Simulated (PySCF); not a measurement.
# C₄H₁₂N₂: runs on many settings, part 3 of 3

PySCF 2.14.0. Atoms count from 0. Earlier steps stand in the parts before.

## (6) Shielding tensors: PBE0/pcSseg-1

The job: settings as JSON, then the geometry in Å.

```
{"job": {"kind": "nmr", "xc": "PBE0", "basis": "pcSseg-1", "pop": true}, "charge": 0, "multiplicity": 1}
C      2.069160    -0.281460     0.683092
N      0.908256    -0.504971    -0.151303
C     -0.266548     0.285231     0.187959
C     -0.171803     1.754583    -0.235758
C     -1.484141    -0.390383    -0.454190
N     -1.676183    -1.696037     0.152926
H      2.465932     0.743459     0.645317
H      1.803995    -0.508565     1.715938
H      2.857078    -0.965591     0.369434
H      1.148872    -0.352831    -1.127242
H     -0.387719     0.223225     1.274521
H      0.695487     2.228592     0.218172
H     -0.082149     1.828573    -1.318881
H     -1.059986     2.296944     0.076485
H     -2.381327     0.207294    -0.267460
H     -1.325649    -0.434305    -1.546377
H     -0.783867    -2.181226     0.149388
H     -2.338167    -2.246214    -0.383677
```

Level: GIAO PBE0/pcSseg-1 NMR shielding, non-relativistic, gas phase.

Output:

```text
coarse grid: 13912 points
cycle   1  E = -268.6969337750  dE =  4.730e-01  |g| = 4.688e-01  |ddm| = 3.492e+00
cycle   2  E = -268.6854254785  dE =  1.151e-02  |g| = 5.383e-01  |ddm| = 9.328e-01
cycle   3  E = -268.7513441159  dE = -6.592e-02  |g| = 5.116e-02  |ddm| = 5.002e-01
cycle   4  E = -268.7517447533  dE = -4.006e-04  |g| = 2.356e-02  |ddm| = 4.915e-02
cycle   5  E = -268.7518617826  dE = -1.170e-04  |g| = 4.774e-03  |ddm| = 2.047e-02
cycle   6  E = -268.7518662611  dE = -4.478e-06  |g| = 1.351e-03  |ddm| = 4.369e-03
final grid: 131280 points
cycle   7  E = -268.7835853057  dE = -4.476e-05  |g| = 9.618e-03  |ddm| = 3.292e-02
cycle   8  E = -268.7835783375  dE =  6.968e-06  |g| = 1.113e-02  |ddm| = 1.789e-02
cycle   9  E = -268.7836080810  dE = -2.974e-05  |g| = 6.213e-04  |ddm| = 9.571e-03
cycle  10  E = -268.7836081530  dE = -7.207e-08  |g| = 2.366e-04  |ddm| = 6.448e-04
cycle  11  E = -268.7836081646  dE = -1.159e-08  |g| = 3.947e-05  |ddm| = 1.861e-04
cycle  12  E = -268.7836081649  dE = -2.627e-10  |g| = 1.822e-05  |ddm| = 4.680e-05
converged SCF energy = -268.7836081649

GIAO shielding tensors (ppm)
atom      isotropic    diamagn.    paramagn.     s11        s22        s33       span
  0 C      149.702     244.276     -94.574    129.912    133.720    185.475     55.563
  1 N      212.214     321.618    -109.404    163.036    194.675    278.932    115.896
  2 C      126.541     245.143    -118.602    114.653    120.959    144.011     29.358
  3 C      168.620     248.349     -79.729    145.380    170.963    189.515     44.135
  4 C      132.028     245.619    -113.591    120.013    124.573    151.500     31.487
  5 N      234.794     314.426     -79.632    194.296    244.892    265.193     70.897
  6 H       28.814      29.627      -0.813     23.583     27.514     35.345     11.761
  7 H       29.466      29.750      -0.285     25.107     27.442     35.848     10.741
  8 H       28.840      28.502       0.338     24.209     26.596     35.715     11.506
  9 H       32.674      35.412      -2.738     24.578     32.671     40.774     16.196
 10 H       29.370      32.985      -3.615     27.016     28.201     32.892      5.875
 11 H       29.906      30.859      -0.953     24.883     29.190     35.643     10.760
 12 H       31.458      31.252       0.205     28.132     29.233     37.008      8.876
 13 H       30.829      30.306       0.524     26.318     28.297     37.873     11.555
 14 H       28.898      30.626      -1.729     23.929     29.328     33.436      9.507
 15 H       29.112      31.994      -2.882     24.725     29.151     33.458      8.733
 16 H       30.025      32.533      -2.508     21.349     31.174     37.554     16.205
 17 H       31.328      29.830       1.497     23.583     28.027     42.373     18.790
```

Wall time 30 s (1 thread of Arm Neoverse N1, shared host); peak memory 0.75 GiB.

The references, computed at this level on geometries of the same kind, shield at (ppm): 1H TMS 31.72, 13C TMS 186.9, 15N NH3 267.7. Their shielding less the atom's gives the shift. The references are single molecules in the gas phase, so shifts against H2O, NH3, PH3, H3PO4 or CFCl3 are not on the usual liquid scales and can be off by tens of ppm. Atoms listed in one row are averaged.

| atoms | environment | σ (ppm) | δ (ppm) | δ scaled to CDCl3 |
| --- | --- | --- | --- | --- |
| C2 | sp3 CH bonded to N | 126.5 | 60.4 | 57.0 |
| C4 | sp3 CH2 bonded to N | 132.0 | 54.9 | 51.7 |
| C0 | methyl carbon bonded to N | 149.7 | 37.2 | 34.4 |
| C3 | methyl carbon | 168.6 | 18.3 | 16.0 |
| H14 | hydrogen on an sp3 CH2 bonded to N | 28.90 | 2.82 | 2.76 |
| H6, H7, H8 | hydrogen on a methyl carbon bonded to N | 29.04 | 2.68 | 2.63 |
| H15 | hydrogen on an sp3 CH2 bonded to N | 29.11 | 2.61 | 2.56 |
| H10 | hydrogen on an sp3 CH bonded to N | 29.37 | 2.35 | 2.32 |
| H16, H17 | hydrogen on an amine nitrogen | 30.68 | 1.04 | – |
| H11, H12, H13 | hydrogen on a methyl carbon | 30.73 | 0.99 | 1.03 |
| H9 | hydrogen on an amine nitrogen | 32.67 | -0.96 | – |
| N1 | amine nitrogen | 212.2 | 55.5 | – |
| N5 | amine nitrogen | 234.8 | 32.9 | – |

The scaled column applies a straight-line fit of computed shieldings to shifts measured in CDCl3 (root-mean-square error 0.16 ppm for H, 1.9 ppm for C).

Charges from the same density, by scheme (e):

| atoms | Mulliken | IAO | Hirshfeld | ESP fit |
| --- | --- | --- | --- | --- |
| C0 | -0.10 | -0.30 | -0.07 | -0.13 |
| N1 | -0.51 | -0.41 | -0.15 | -0.60 |
| C2 | -0.20 | 0.00 | 0.02 | 0.39 |
| C3 | -0.20 | -0.44 | -0.13 | -0.69 |
| C4 | 0.02 | -0.14 | -0.03 | -0.04 |
| N5 | -0.46 | -0.59 | -0.25 | -0.94 |

Mayer bond orders: C0–N1 0.99, N1–C2 0.96, C2–C3 1.03, C2–C4 1.00, C4–N5 1.03.

## (7) Comparing the runs: spin-spin couplings

Couplings (Hz), each a mean over the pairs like the one named, with basis size and wall time:

| run | C2–H10 | C4–H14 | C0–H6 | C4–H15 | C3–H11 | N1–H9 | N5–H16 | functions | time |
| --- | --- | --- | --- | --- | --- | --- | --- | --- | --- |
| PBE0/6-31G* | 157.2 | 151.4 | 142.7 | 142.2 | 138.7 | -67.6 | -64.2 | 108 | 29 s |
| BLYP/pcSseg-1 in cyclohexane | 157.5 | 153.2 | 143.1 | 145.0 | 139.9 | -71.2 | -68.1 | 162 | 31 s |
| wB97X/6-31G-J in acetone | 126.4 | 124.3 | 121.4 | 120.6 | 114.7 | -66.0 | -62.6 | 120 | 53 s |

## (8) Outcome

This closing draws on all 3 parts.

```
                                                              quantity                                            value
                           largest coupling of the table (PBE0/6-31G*)                         1J(C,H) C2–H10, 157.2 Hz
                                13C shifts against TMS (PBE0/pcSseg-1)                       60.4, 54.9, 37.2, 18.3 ppm
1H shifts against TMS (PBE0/pcSseg-1, means over atoms taken as alike)    2.82, 2.68, 2.61, 2.35, 1.04, 0.99, -0.96 ppm
                                15N shifts against NH3 (PBE0/pcSseg-1)                                   55.5, 32.9 ppm
                              range of J(C2,H10), mean over like pairs                                126.4 to 157.5 Hz
                                         property runs in this session  5, of which 1 failed and 0 gave unsound results
```

**Reading.** Single values in the summary come from the first run of each kind that ended normally (PBE0/6-31G*; PBE0/pcSseg-1), which need not be the best level. In the run at PBE0/6-31G*, the largest coupling of the table is C2–H10, 157.2 Hz, of which the Fermi-contact term gives 155.9 Hz. Couplings across rotatable bonds belong to this one conformer; where others are populated, the observed values are averages. At PBE0/pcSseg-1: The largest span, 116 ppm, is at N1, where the paramagnetic term is -109 ppm. The coupling C2–H10, as a mean over pairs of its kind, runs from 126.4 Hz (wB97X/6-31G-J in acetone) to 157.5 Hz (BLYP/pcSseg-1 in cyclohexane). Couplings from bases without tight functions are rough.
